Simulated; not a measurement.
Input (BLYP/def2-TZVPD):

Input:
```yaml
crystal:
  periodic: [false, false, false]
  atoms:
    - {symbol: C, position_ang: [-0.00530785, -0.03292262, -1.25255471]}
    - {symbol: Si, position_ang: [0.00176161, -0.01626018, 0.52594046]}
    - {symbol: H, position_ang: [-0.90647034, 0.32687280, -1.75455355]}
    - {symbol: H, position_ang: [0.90272032, 0.29878124, -1.76148183]}
    - {symbol: H, position_ang: [0.02469593, 1.23745090, 1.43148183]}
    - {symbol: H, position_ang: [-1.20807042, -0.70031235, 1.12295762]}
    - {symbol: H, position_ang: [1.19430902, -0.73761443, 1.11375772]}
basis:
  gaussian:
    orbitals: def2-TZVPD
hamiltonian:
  xc: {name: BLYP}
total_charge: -1
output: {forces: true}
```

End of the output:

```
integrals: 0.03 GiB planned
704 factors; their error is unknown
mean field: 0.32 GiB planned
mean field evaluation 1: about -8988.9589 eV, gradient 4.9e1 eV
mean field evaluation 2: about -8948.9396 eV, gradient 9.6e1 eV
mean field evaluation 4: about -8994.8682 eV, gradient 6.5e0 eV
mean field evaluation 8: about -8994.9645 eV, gradient 2.7e-1 eV
mean field evaluation 16: about -8994.9646 eV, gradient 8.1e-6 eV
mean field -8994.96460163 eV, -330.5588521039 hartree, gradient 9.3e-6 eV, S^2 0.000000; 0 other end points of the search recorded, 0 dependent functions left out
the calculation of the forces begins
reference -8994.96495580 eV, -330.5588651194 hartree; 13, 13 occupied and 112, 112 virtual orbitals, 704 factors
Total energy: -8994.96495580 eV, -330.5588651194 hartree
Atom 0 at    -0.005308    -0.032923    -1.252555 Å, force    -0.002199    -0.103586    -0.154294 eV/Å
Atom 1 at     0.001762    -0.016260     0.525940 Å, force     0.000707    -0.012979     0.237179 eV/Å
Atom 2 at    -0.906470     0.326873    -1.754554 Å, force    -0.171875     0.061062    -0.121544 eV/Å
Atom 3 at     0.902720     0.298781    -1.761482 Å, force     0.172752     0.055711    -0.122864 eV/Å
Atom 4 at     0.024696     1.237451     1.431482 Å, force     0.002435     0.137657     0.077627 eV/Å
Atom 5 at    -1.208070    -0.700312     1.122958 Å, force    -0.104910    -0.067317     0.042346 eV/Å
Atom 6 at     1.194309    -0.737614     1.113758 Å, force     0.103091    -0.070546     0.041550 eV/Å
Dipole moment:     0.002933     0.129458     0.240927 e Å
```
